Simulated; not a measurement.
Spectroscopic constants of NaF, closed-shell singlet (the spin of the measured ground state).

D_e counts from the fitted minimum to each atom's lowest state at the same level, without counterpoise. The singlet is restricted.

Correlated levels freeze the inner cores; with def2 sets outer-core shells near the valence are correlated too.

Run with an electronic-structure code (Gaussian orbitals).

The comparison value is 114.05 kcal/mol (measured D0 [from 0 K enthalpies of formation in NIST CCCBDB] plus the zero-point energy at CCSD(T)/def2-QZVPP; spin–orbit terms not removed).

Order these levels by the size of their error in the bond energy D_e, smallest first: PBE/def2-TZVPP, r2SCAN/def2-TZVPP, SVWN5/def2-TZVPP, B3LYP/def2-TZVPP, B97M-V/def2-TZVPP. Give each level's value less the comparison value.

PBE/def2-TZVPP (-1.45 kcal/mol), r2SCAN/def2-TZVPP (-3.86 kcal/mol), B3LYP/def2-TZVPP (-5.12 kcal/mol), B97M-V/def2-TZVPP (-6.43 kcal/mol), SVWN5/def2-TZVPP (13.76 kcal/mol)

The program is a code for electronic structure.
